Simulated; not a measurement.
```yaml
crystal:
  periodic: [false, false, false]
  atoms:
    - {symbol: N, position_ang: [-0.432443, 1.024780, -0.269964]}
    - {symbol: C, position_ang: [-0.002913, -0.235084, -0.023088]}
    - {symbol: C, position_ang: [0.322123, -1.369288, 0.156744]}
    - {symbol: F, position_ang: [0.674980, -2.586237, 0.352665]}
    - {symbol: H, position_ang: [0.211353, 1.577216, -0.817203]}
    - {symbol: H, position_ang: [-0.731100, 1.524713, 0.554646]}
basis:
  gaussian: {orbitals: 6-31G}
total_charge: -3
magnetization: {spin_polarized: true, initial_magnetization: 1}
hamiltonian: {xc: {name: revPBE}, dispersion: d3bj}
output: {forces: true}
```

```sh
$ dft run in.yaml --threads 2 --pin off --events-out ev --progress --plain --max-ram 4352MiB
```

Shortened log:

```
Functional definition: revPBE
525 factors; integrals over basis functions are off by at most 1.9e-4 eV
mean field evaluation 1: about -6196.8414 eV, gradient 1.3e2 eV
mean field evaluation 2: about -5569.3036 eV, gradient 3.1e2 eV
mean field evaluation 4: about -6269.2773 eV, gradient 3.7e1 eV
mean field evaluation 8: about -6275.8171 eV, gradient 6.4e-1 eV
mean field evaluation 16: about -6275.8060 eV, gradient 1.4e-2 eV
mean field evaluation 64: about -6275.8060 eV, gradient 3.7e-2 eV
a density is far from that of the atoms, so the factors are made again for it
584 factors; integrals over basis functions are off by at most 3.2e-5 eV
mean field -6275.92175336 eV, -230.6358704636 hartree, gradient 1.2e-5 eV, S^2 1.325430; 0 other end points of the search recorded, 0 dependent functions left out
reference -6275.92178301 eV, -230.6358715529 hartree; 17, 16 occupied and 23, 24 virtual orbitals, 584 factors
Total energy: -6276.12824485 eV, -230.6434588859 hartree
Atom 0 at    -0.432443     1.024780    -0.269964 Å, force    -2.720462    -3.038433    -1.641164 eV/Å
Atom 1 at    -0.002913    -0.235084    -0.023088 Å, force    -3.280997     6.448581    -1.009543 eV/Å
Atom 2 at     0.322123    -1.369288     0.156744 Å, force     0.084141     4.300327    -1.205428 eV/Å
Atom 3 at     0.674980    -2.586237     0.352665 Å, force     4.014965   -15.376958     2.769661 eV/Å
Atom 4 at     0.211353     1.577216    -0.817203 Å, force     3.783744     4.124851    -3.497031 eV/Å
Atom 5 at    -0.731100     1.524713     0.554646 Å, force    -1.881391     3.541633     4.583504 eV/Å
Dipole moment:     0.409269    -2.646352     0.233794 e Å
```

Task: What is wrong with this run?

Result: The charge is far from anything that the molecule holds. The run converged. The result belongs to that input, not to the molecule as meant.
